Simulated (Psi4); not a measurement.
**CHClO (formyl chloride): MP4/def2-SVP**

Aim: the energy change on altering one bond length of CHClO (formyl chloride) at MP4/def2-SVP, from 2 runs. 

The results are computed with Psi4 1.11.

5 further runs of the same task are left out: 2 that didn't finish, 3 set aside as unsound or not needed.

### Step 1. The system as given

CHClO: 4 atoms, total charge 0, spin state singlet. SMILES: `O=CCl`. Geometry: relaxed at GFN2-xTB.

Bond lengths: O1–C2 1.180 Å, C2–Cl3 1.737 Å, C2–H4 1.096 Å. Angles: O1–C2–Cl3 123.2°, O1–C2–H4 126.3°, Cl3–C2–H4 110.5°.

### Step 2. A single-point energy at MP4/def2-SVP

File input.json:

```json
{
 "schema_name": "qcschema_input",
 "schema_version": 1,
 "molecule": {
  "schema_name": "qcschema_molecule",
  "schema_version": 2,
  "symbols": ["O", "C", "Cl", "H"],
  "geometry": [-1.74512428, 0.46680015, 1.6449499, -0.30124124, 0.14339242, -0.02350819, 2.62581224, -1.28637437, 0.38444588, -0.57944672, 0.6762007, -2.00590649],
  "molecular_charge": 0,
  "molecular_multiplicity": 1
 },
 "driver": "energy",
 "model": {
  "method": "mp4",
  "basis": "def2-SVP"
 },
 "keywords": {
  "reference": "rhf",
  "scf_type": "pk"
 }
}
```

Started as:

```bash
$ psi4 --qcschema input.json -n 1 --memory 1600MB
```

stdout:

```text
[...]
  Running in c1 symmetry.
[...]
  Nuclear repulsion =   89.286721273272875
[...]
  Multiplicity = 1
[...]
  Nalpha       = 16
  Nbeta        = 16
[...]
    Number of basis functions: 51
[...]
   @RHF iter   1:  -572.47794447733077   -4.17556e-01   8.57689e-03 DIIS/ADIIS
[...]
   @RHF iter  12:  -572.56480425828772   -6.82121e-13   4.51826e-09 DIIS
[...]
    Orbital Energies [Eh]
    ---------------------
    Doubly Occupied:
       1A   -104.817316     2A    -20.600766     3A    -11.414495
       4A    -10.582406     5A     -8.057204     6A     -8.053810
       7A     -8.053518     8A     -1.443567     9A     -1.150625
      10A     -0.846561    11A     -0.714788    12A     -0.672920
      13A     -0.605913    14A     -0.480814    15A     -0.474985
      16A     -0.470605
[...]
  @RHF Final Energy:  -572.56480425828772
   => Energetics <=
    Nuclear Repulsion Energy =             89.2867212732728746
    One-Electron Energy =                -966.8224678498563662
    Two-Electron Energy =                 304.9709423182957835
    Total Energy =                       -572.5648042582877224
[...]
 Multipole Moments:
 ------------------------------------------------------------------------------------
     Multipole            Electronic (a.u.)      Nuclear  (a.u.)        Total (a.u.)
 ------------------------------------------------------------------------------------
 L = 1.  Multiply by 2.5417464519 to convert [e a0] to [Debye]
 Dipole X            :          1.7553170           -1.5771637            0.1781533
 Dipole Y            :         -0.8718941            0.9675918            0.0956977
 Dipole Z            :          0.3156710           -1.1854735           -0.8698025
 Magnitude           :                                                    0.8930023
[...]
      * MP2 total energy:                   -573.025500836679
[...]
      * MP3 total energy:                   -573.035484369678
[...]
```

The result, in JSON:

```text
{
 "driver": "energy",
 "model": {
  "method": "mp4",
  "basis": "def2-SVP"
 },
 "success": true,
 "return_result": -573.0603386493711,
 "properties": {
  "calcinfo_nbasis": 51,
  "calcinfo_nmo": 51,
  "calcinfo_nalpha": 16,
  "calcinfo_nbeta": 16,
  "calcinfo_natom": 4,
  "nuclear_repulsion_energy": 89.28672127327287,
  "return_energy": -573.0603386493711,
  "scf_one_electron_energy": -966.8224678498564,
  "scf_two_electron_energy": 304.9709423182958,
  "scf_dipole_moment": [0.17815325406688576, 0.09569770426699131, -0.8698025340803364],
  "scf_total_energy": -572.5648042582877,
  "scf_iterations": 12,
  "mp2_same_spin_correlation_energy": -0.12341668860426545,
  "mp2_opposite_spin_correlation_energy": -0.3372798897867263,
  "mp2_singles_energy": 0.0,
  "mp2_doubles_energy": -0.46069657839099176,
  "mp2_correlation_energy": -0.46069657839099176,
  "mp2_total_energy": -573.0255008366787
 }
}
```

Wall time 2.5 s (1 thread of Intel Xeon 6975P-C (Granite Rapids), shared host); peak memory 0.24 GiB.

### Step 3. The distorted shape, same level

File run.py:

```python
import psi4

psi4.set_memory(1600000000)
psi4.set_num_threads(1)
psi4.core.set_output_file('chclo.out', False)

geom = psi4.geometry("""
0 1
O     -2.069562     0.503725     2.194809
C     -0.159410     0.075880    -0.012440
Cl     1.389520    -0.680720     0.203440
H     -0.306630     0.357830    -1.061480
""")

psi4.set_options({
    'basis': 'def2-SVP',
    'reference': 'rhf',
    'scf_type': 'pk',
})

e_tot = psi4.energy("mp4", molecule=geom)
print(f'total energy {e_tot:.8f} hartree = {e_tot * 27.211386:.5f} eV')
```

Started as:

```bash
$ python run.py
```

chclo.out:

```text
[...]
  Running in c1 symmetry.
[...]
  Nuclear repulsion =   64.820095211369363
[...]
  Multiplicity = 1
[...]
  Nalpha       = 16
  Nbeta        = 16
[...]
    Number of basis functions: 51
[...]
   @RHF iter   1:  -570.99681750940977   -8.55049e-02   1.93531e-02 DIIS/ADIIS
[...]
   @RHF iter  19:  -572.23641860989301   -1.36424e-12   4.03856e-09 DIIS
[...]
    Orbital Energies [Eh]
    ---------------------
    Doubly Occupied:
       1A   -104.837992     2A    -20.657567     3A    -11.364923
       4A    -10.600785     5A     -8.075345     6A     -8.072785
       7A     -8.071607     8A     -1.193952     9A     -1.168287
      10A     -0.854488    11A     -0.616661    12A     -0.542880
      13A     -0.542700    14A     -0.524128    15A     -0.511464
      16A     -0.391950
[...]
  @RHF Final Energy:  -572.23641860989301
   => Energetics <=
    Nuclear Repulsion Energy =             64.8200952113693631
    One-Electron Energy =                -918.0579964118180669
    Two-Electron Energy =                 281.0014825905557814
    Total Energy =                       -572.2364186098930077
[...]
 Multipole Moments:
 ------------------------------------------------------------------------------------
     Multipole            Electronic (a.u.)      Nuclear  (a.u.)        Total (a.u.)
 ------------------------------------------------------------------------------------
 L = 1.  Multiply by 2.5417464519 to convert [e a0] to [Debye]
 Dipole X            :          1.8785736           -1.5749791            0.3035945
 Dipole Y            :         -0.9377385            0.9671025            0.0293640
 Dipole Z            :          0.3603726           -1.1879980           -0.8276254
 Magnitude           :                                                    0.8820406
[...]
      * MP2 total energy:                   -572.614644117297
[...]
      * MP3 total energy:                   -572.654508038452
[...]
```

Standard output:

```text
total energy -572.67387254 hartree = -15583.24980 eV
```

Run time: 2.5 s. Hardware: 1 thread of Intel Xeon 6975P-C (Granite Rapids), shared host; peak memory 0.23 GiB.

### Step 4. Outcome

Level: MP4/def2-SVP.

| quantity | value |
| --- | --- |
| first shape: total energy | -573.06034 Eh |
| first shape: HOMO energy (Hartree–Fock orbitals) | -12.81 eV |
| first shape: LUMO energy (Hartree–Fock orbitals) | 3.23 eV |
| first shape: HOMO–LUMO gap (Hartree–Fock orbitals) | 16.03 eV |
| first shape: correlation energy | -495.5 mEh |
| distorted shape: total energy | -572.67387 Eh |
| distorted shape: HOMO energy (Hartree–Fock orbitals) | -10.67 eV |
| distorted shape: LUMO energy (Hartree–Fock orbitals) | 0.97 eV |
| distorted shape: HOMO–LUMO gap (Hartree–Fock orbitals) | 11.64 eV |
| distorted shape: correlation energy | -437.5 mEh |
| energy change with the O1–C2 bond stretched from 1.180 to 2.950 Å | 10.516 eV |

With the O1–C2 bond stretched from 1.180 to 2.950 Å the energy rises by 10.52 eV (1015 kJ/mol). The first shape isn't relaxed at this level, so the change isn't measured from a minimum. A restricted reference can't describe the breaking bond well at this length.
